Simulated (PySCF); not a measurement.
Species: propargylamine, C3H5N.
Bonds: C1–C2 (triple), C2–C3, C3–N4. Hydrogens: H5 on C1; H6, H7 on C3; H8, H9 on N4.

Computed with PBE0-D3(BJ)/def2-TZVP geometry optimisation, gas phase in PySCF.

(1) Give the optimised bond lengths and angles.

Results:

(1) 
```json
{"bond": "C1≡C2", "length (bohr)": "2.270"}
{"bond": "C2–C3", "length (bohr)": "2.764"}
{"bond": "C3–N4", "length (bohr)": "2.751"}
{"bond": "C1–H5", "length (bohr)": "2.011"}
{"bond": "C3–H6, C3–H7", "length (bohr)": "2.067"}
{"bond": "N4–H8, N4–H9", "length (bohr)": "1.914"}
```

Bonds in one row agree within 0.02 bohr and their mean is given. A selection of angles:
```json
{"angle": "C2–C1–H5", "degrees": "179.8"}
{"angle": "C1–C2–C3", "degrees": "178.1"}
{"angle": "C2–C3–N4", "degrees": "115.4"}
{"angle": "C2–C3–H6", "degrees": "109.0"}
{"angle": "N4–C3–H6", "degrees": "108.5"}
{"angle": "H6–C3–H7", "degrees": "105.9"}
{"angle": "C3–N4–H8", "degrees": "109.6"}
{"angle": "H8–N4–H9", "degrees": "106.3"}
```

The 4 heavy atoms lie in one plane (0.000 Å rms). N4 (primary amine nitrogen) is pyramidal (angles 109.6°, 109.6° and 106.3°, sum 325.5°, 0.39 Å off the plane of its three neighbours). The 2 C–C bonds span 1.201 Å (C1≡C2, drawn triple) to 1.462 Å (C2–C3, drawn single), a spread of 0.261 Å.

Point group: Cs (every atom within 0.08 Å of its image). Not checked by PBE0-D3(BJ)/def2-TZVP frequencies. One conformer, not necessarily the lowest (C2–C3–N4–H 58° and -58°).

The PBE0-D3(BJ)/def2-TZVP geometry optimisation behind this (9 atoms in its input) took 20 s on one thread of AMD EPYC 9R14, with a peak memory of 0.63 GiB. The host was shared, so the time is rough.
